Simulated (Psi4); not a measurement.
# CHFO (formyl fluoride): DLPNO-MP2/6-31G(d) (density fitting, density fitting for correlation, spherical functions, pno convergence loose, sweep point 1)

What is the energy change on altering one bond length of CHFO (formyl fluoride) at DLPNO-MP2/6-31G* (density fitting, density fitting for correlation, spherical functions, pno convergence loose, sweep point 1)? 

Program for the calculation: Psi4 1.11.

### Step 1. The structure to begin with

CHFO: 4 atoms, total charge 0, spin state singlet. As SMILES, `O=CF`. The shape is that of a GFN2-xTB optimisation.

Bond lengths: O1–C2 1.171 Å, C2–F3 1.341 Å, C2–H4 1.098 Å. Angles: O1–C2–F3 122.3°, O1–C2–H4 129.0°, F3–C2–H4 108.7°.

### Step 2. A single-point energy at DLPNO-MP2/6-31G(d) (density fitting, density fitting for correlation, spherical functions, pno convergence loose, sweep point 1)

Contents of job.inp:

```
memory 1.6 GB

molecule m {
  O     -1.68125154     0.37042411     1.56843489
  C     -0.09399498     0.13859251     0.04333142
  F      1.10429926    -2.06142664    -0.34270183
  H      0.67094726     1.55242891    -1.26906448
  units au
  symmetry c1
}

set globals {
  basis           6-31G*
  puream          true
  scf_type        df
  num_frozen_docc 3
  pno_convergence loose
}

energy('dlpno-mp2')
```

Run with:

```
psi4 -i job.inp -o job.out -n 1
```

job.out:

```text
Psi4 1.11 release

   => Loading Basis Set <=

    Name: 6-31G*
    Role: ORBITAL
    Keyword: BASIS

         ---------------------------------------------------------
                                   SCF
                              RHF Reference
                        1 Threads,   1525 MiB Core
         ---------------------------------------------------------

  ==> Geometry <==

    Molecular point group: c1
    Full point group: C1

    Geometry (in Bohr), charge = 0, multiplicity = 1:

       Center              X                  Y                   Z               Mass
    ------------   -----------------  -----------------  -----------------  -----------------
         O           -1.548686058732     0.995643089980     1.197252545877    15.994914619570
         C            0.038570501268     0.763811489980    -0.327850924123    12.000000000000
         F            1.236864741268    -1.436207660020    -0.713884174123    18.998403162730
         H            0.803512741268     2.177647889980    -1.640246824123     1.007825032230

  Running in c1 symmetry.

  Rotational constants: A =      3.03951  B =      0.39677  C =      0.35096 [cm^-1]
  Rotational constants: A =  91122.29743  B =  11894.85250  C =  10521.41600 [MHz]
  Nuclear repulsion =   67.642179686681800

  Charge       = 0
  Multiplicity = 1
  Electrons    = 24
  Nalpha       = 12
  Nbeta        = 12

  ==> Algorithm <==

  SCF Algorithm Type is DF.
  DIIS enabled.
  MOM disabled.
  Fractional occupation disabled.
  Guess Type is SAD.
  Energy threshold   = 1.00e-08
  Density threshold  = 1.00e-08
  Integral threshold = 1.00e-12

  ==> Primary Basis <==

  Basis Set: 6-31G*
    Blend: 6-31G*
    Number of shells: 20
    Number of basis functions: 44
    Number of Cartesian functions: 47
    Spherical Harmonics?: true
    Max angular momentum: 2

   => Loading Basis Set <=

    Name: (6-31G* AUX)
    Role: JKFIT
    Keyword: DF_BASIS_SCF

  ==> Integral Setup <==

  DFHelper Memory: AOs need 0.004 GiB; user supplied 1.118 GiB.
  SCF_SUBTYPE=INCORE selected. In-core MEM_DF algorithm will be used.
  Using in-core AOs.

  ==> MemDFJK: Density-Fitted J/K Matrices <==

    J tasked:                   Yes
    K tasked:                   Yes
    wK tasked:                   No
    Memory [MiB]:              1144
    Algorithm:                 Core
    Schwarz Cutoff:           1E-12
    Mask sparsity (%):       0.1033
    Fitting Condition:        1E-10

   => Auxiliary Basis Set <=

  Basis Set: (6-31G* AUX)
    Blend: CC-PVDZ-JKFIT
    Number of shells: 81
    Number of basis functions: 233
    Number of Cartesian functions: 268
    Spherical Harmonics?: true
    Max angular momentum: 3

  Minimum eigenvalue in the overlap matrix is 1.3220995129E-02.
  Reciprocal condition number of the overlap matrix is 3.4913255218E-03.
    Using symmetric orthogonalization.

  ==> Pre-Iterations <==

  SCF Guess: Superposition of Atomic Densities via on-the-fly atomic UHF (no occupation information).

   -------------------------
    Irrep   Nso     Nmo
   -------------------------
     A         44      44
   -------------------------
    Total      44      44
   -------------------------

  ==> Iterations <==

                           Total Energy        Delta E     RMS |[F,P]|

   @DF-RHF iter SAD:  -212.05700975821364   -2.12057e+02   0.00000e+00
   @DF-RHF iter   1:  -212.65185817912888   -5.94848e-01   1.09173e-02 ADIIS/DIIS
   @DF-RHF iter   2:  -212.69699562582113   -4.51374e-02   8.28929e-03 ADIIS/DIIS
   @DF-RHF iter   3:  -212.74360576440353   -4.66101e-02   7.50462e-04 ADIIS/DIIS
   @DF-RHF iter   4:  -212.74436152253580   -7.55758e-04   3.72452e-04 ADIIS/DIIS
   @DF-RHF iter   5:  -212.74453116067971   -1.69638e-04   1.17967e-04 ADIIS/DIIS
   @DF-RHF iter   6:  -212.74457597044653   -4.48098e-05   4.29787e-05 DIIS
   @DF-RHF iter   7:  -212.74458122735390   -5.25691e-06   1.16930e-05 DIIS
   @DF-RHF iter   8:  -212.74458152074641   -2.93393e-07   3.04132e-06 DIIS
   @DF-RHF iter   9:  -212.74458154091255   -2.01661e-08   5.69222e-07 DIIS
   @DF-RHF iter  10:  -212.74458154164282   -7.30267e-10   9.54635e-08 DIIS
   @DF-RHF iter  11:  -212.74458154166160   -1.87867e-11   1.63436e-08 DIIS
   @DF-RHF iter  12:  -212.74458154166223   -6.25278e-13   4.14030e-09 DIIS
  Energy and wave function converged.

  ==> Post-Iterations <==

    Orbital Energies [Eh]
    ---------------------

    Doubly Occupied:

       1A    -26.336275     2A    -20.606070     3A    -11.437241
       4A     -1.661870     5A     -1.449833     6A     -0.905871
       7A     -0.787582     8A     -0.722603     9A     -0.721627
      10A     -0.631790    11A     -0.553101    12A     -0.506743

    Virtual:

      13A      0.154767    14A      0.250040    15A      0.384239
      16A      0.421089    17A      0.689227    18A      0.712817
      19A      0.878813    20A      0.962582    21A      1.044160
      22A      1.125172    23A      1.247369    24A      1.303811
      25A      1.489284    26A      1.503764    27A      1.601428
      28A      1.694440    29A      1.738021    30A      1.835719
      31A      1.915493    32A      2.055871    33A      2.101579
      34A      2.136993    35A      2.145033    36A      2.233338
      37A      2.265084    38A      2.467817    39A      2.689488
      40A      2.884645    41A      2.979041    42A      3.203410
      43A      3.311168    44A      3.439698

    Final Occupation by Irrep:
              A
    DOCC [    12 ]
    NA   [    12 ]
    NB   [    12 ]

  @DF-RHF Final Energy:  -212.74458154166223

   => Energetics <=

    Nuclear Repulsion Energy =             67.6421796866817999
    One-Electron Energy =                -428.1323068993459628
    Two-Electron Energy =                 147.7455456710019348
    Total Energy =                       -212.7445815416622281

Computation Completed

Properties will be evaluated at   0.000000,   0.000000,   0.000000 [a0]

Properties computed using the SCF density matrix

 Multipole Moments:

 ------------------------------------------------------------------------------------
     Multipole            Electronic (a.u.)      Nuclear  (a.u.)        Total (a.u.)
 ------------------------------------------------------------------------------------

 L = 1.  Multiply by 2.5417464519 to convert [e a0] to [Debye]
 Dipole X            :          0.7055093           -0.2227700            0.4827393
 Dipole Y            :         -1.3166374            1.7997926            0.4831552
 Dipole Z            :         -0.2188671           -0.4542896           -0.6731567
 Magnitude           :                                                    0.9589662

 ------------------------------------------------------------------------------------

	total time  =          1 seconds =       0.02 minutes

  //>>>>>>>>>>>>>>>>>>>>>>>>>>>>>>>>>>>//
  //             DLPNO-MP2             //
  //<<<<<<<<<<<<<<<<<<<<<<<<<<<<<<<<<<<//

   => Loading Basis Set <=

    Name: (6-31G* AUX)
    Role: RIFIT
    Keyword: DF_BASIS_MP2

   --------------------------------------------
                     DLPNO-MP2
   --------------------------------------------

  DLPNO convergence set to LOOSE.

  Detailed DLPNO thresholds and cutoffs:
    T_CUT_DO     = 2.000e-02
    T_CUT_PNO    = 1.000e-07
    T_CUT_DO_IJ  = 1.000e-05
    T_CUT_PRE    = 1.000e-06
    T_CUT_DO_PRE = 3.000e-02
    T_CUT_MKN    = 1.000e-03
    T_CUT_CLMO   = 1.000e-04
    T_CUT_CPAO   = 1.000e-04
    S_CUT        = 1.000e-08
    F_CUT        = 1.000e-05

  ==> Boys Localizer <==

    Convergence =   1.000E-12
    Maxiter     =        1000

    Iteration                   Metric       Residual
    @Boys    0   1.2653381663934477E+01              -
    @Boys    1   3.1253533609435028E+01   1.469975E+00
    @Boys    2   3.6390030121840780E+01   1.643493E-01
    @Boys    3   3.6942362223350351E+01   1.517812E-02
    @Boys    4   3.6974936478874383E+01   8.817589E-04
    @Boys    5   3.6976719930927700E+01   4.823408E-05
    @Boys    6   3.6977311932941362E+01   1.601013E-05
    @Boys    7   3.6977470755034510E+01   4.295123E-06
    @Boys    8   3.6977565300585084E+01   2.556842E-06
    @Boys    9   3.6977596839777718E+01   8.529278E-07
    @Boys   10   3.6977620439658004E+01   6.382210E-07
    @Boys   11   3.6977632827937292E+01   3.350210E-07
    @Boys   12   3.6977649172523172E+01   4.420128E-07
    @Boys   13   3.6977661325416193E+01   3.286551E-07
    @Boys   14   3.6977674714915125E+01   3.620970E-07
    @Boys   15   3.6977691394978478E+01   4.510847E-07
    @Boys   16   3.6977708488931938E+01   4.622775E-07
    @Boys   17   3.6977726536581180E+01   4.880684E-07
    @Boys   18   3.6977741223023628E+01   3.971700E-07
    @Boys   19   3.6977767675332842E+01   7.153576E-07
    @Boys   20   3.6977799811838615E+01   8.690764E-07
    @Boys   21   3.6977831083282084E+01   8.456816E-07
    @Boys   22   3.6977867019043387E+01   9.718191E-07
    @Boys   23   3.6977892635413873E+01   6.927487E-07
    @Boys   24   3.6977918039875398E+01   6.870176E-07
    @Boys   25   3.6977962296409906E+01   1.196837E-06
    @Boys   26   3.6977996276271526E+01   9.189220E-07
    @Boys   27   3.6978027767264976E+01   8.516144E-07
[... 460 lines of this table left out ...]
    @Boys  488   3.6983718645067206E+01   1.798080E-12
    @Boys  489   3.6983718645136278E+01   1.867629E-12
    @Boys  490   3.6983718645223462E+01   2.357351E-12
    @Boys  491   3.6983718645282870E+01   1.606341E-12
    @Boys  492   3.6983718645354656E+01   1.941020E-12
    @Boys  493   3.6983718645418804E+01   1.734488E-12
    @Boys  494   3.6983718645474760E+01   1.512970E-12
    @Boys  495   3.6983718645513413E+01   1.045150E-12
    @Boys  496   3.6983718645572836E+01   1.606726E-12
    @Boys  497   3.6983718645627576E+01   1.480117E-12
    @Boys  498   3.6983718645664737E+01   1.004804E-12
    @Boys  499   3.6983718645712294E+01   1.285880E-12
    @Boys  500   3.6983718645748326E+01   9.742563E-13

    Boys Localizer converged.

  ==> Forming Local MO Domains <==

    Auxiliary BFs per Local MO:
      Average =  168 AUX BFs (3 atoms)
      Min     =  112 AUX BFs (2 atoms)
      Max     =  182 AUX BFs (4 atoms)

    Projected AOs per Local MO:
      Average =   44 PAOs (4 atoms)
      Min     =   44 PAOs (4 atoms)
      Max     =   44 PAOs (4 atoms)

    Local MOs per Local MO:
      Average =    9 LMOs
      Min     =    9 LMOs
      Max     =    9 LMOs

    Screened 0 of 81 LMO pairs (0.00 %)
             0 pairs met overlap criteria
             9 pairs met energy criteria

    Screened LMO pair energy =  0.000000000000

  ==> Merging LMO Domains into LMO Pair Domains <==

    Auxiliary BFs per Local MO pair:
      Average =  176 AUX BFs (3 atoms)
      Min     =  112 AUX BFs (2 atoms)
      Max     =  182 AUX BFs (4 atoms)

    Local MOs per Local MO pair:
      Average =    9 LMOs
      Min     =    9 LMOs
      Max     =    9 LMOs

    Projected AOs per Local MO pair:
      Average =   44 PAOs (4 atoms)
      Min     =   44 PAOs (4 atoms)
      Max     =   44 PAOs (4 atoms)

    Coefficient sparsity in AO -> LMO transform:   0.00 %
    Coefficient sparsity in AO -> PAO transform:   0.00 %
    Coefficient sparsity in combined transforms:   0.00 %

    Storing transformed LMO/PAO integrals in sparse format.
    Required memory: 0.001 GiB (0.00 % reduction from dense format)

  ==> Transforming 3-Index Integrals to LMO/PAO basis <==

  ==> Forming Pair Natural Orbitals <==

    Natural Orbitals per Local MO pair:
      Avg:  26 NOs
      Min:  17 NOs
      Max:  32 NOs

    PNO truncation energy = -0.000039119104

  ==> Local MP2 <==

    E_CONVERGENCE = 1.00e-06
    R_CONVERGENCE = 1.00e-06

                     Corr. Energy    Delta E     Max R
  @LMP2 iter   0:  -0.458375654693 -4.584e-01  1.342e-03
  @LMP2 iter   1:  -0.466087849967 -7.712e-03  5.615e-04
  @LMP2 iter   2:  -0.466508052848 -4.202e-04  1.485e-04
  @LMP2 iter   3:  -0.466558027194 -4.997e-05  5.586e-05
  @LMP2 iter   4:  -0.466561317435 -3.290e-06  1.046e-05
  @LMP2 iter   5:  -0.466561526818 -2.094e-07  2.551e-06
  @LMP2 iter   6:  -0.466561535448 -8.631e-09  4.099e-07

  Total DLPNO-MP2 Correlation Energy:  -0.466600654553
    MP2 Correlation Energy:            -0.466561535448
    LMO Truncation Correction:          0.000000000000
    PNO Truncation Correction:         -0.000039119104

	total time  =          0 seconds =       0.00 minutes

    Psi4 run time: 0:00:00.83
```

It took 1.8 s on 1 thread of Intel Xeon Platinum 8488C (Sapphire Rapids), shared host; peak memory 0.2 GiB.

[end of part 1 of 2]
